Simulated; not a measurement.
The molecule NaF, closed-shell singlet (the spin of the measured ground state).

D_e counts from the fitted minimum to each atom's lowest state at the same level, without counterpoise. The singlet is restricted.

Correlated levels freeze the inner cores; with def2 sets outer-core shells near the valence are correlated too.

Codes used: unnamed code (Gaussian orbitals). Each number belongs to the level named beside it.

```csv
level,bond energy D_e (kcal/mol)
SVWN5/def2-TZVPP,127.81
PBE/def2-TZVPP,112.59
B97M-V/def2-TZVPP,107.62
CAM-B3LYP/def2-TZVPP,111.23
wB97M-V/def2-TZVPP,111.23
CCSD/def2-TZVPP,…
CCSD/def2-QZVPP,109.22
CCSD(T)/def2-TZVPP,106.86
CCSD(T)/def2-QZVPP,112.26
```

Question: Some entries are withheld; supply them.

Answer: 
- CCSD/def2-TZVPP, bond energy D_e (kcal/mol): 104.52

The program is a quantum-chemistry and plane-wave code.
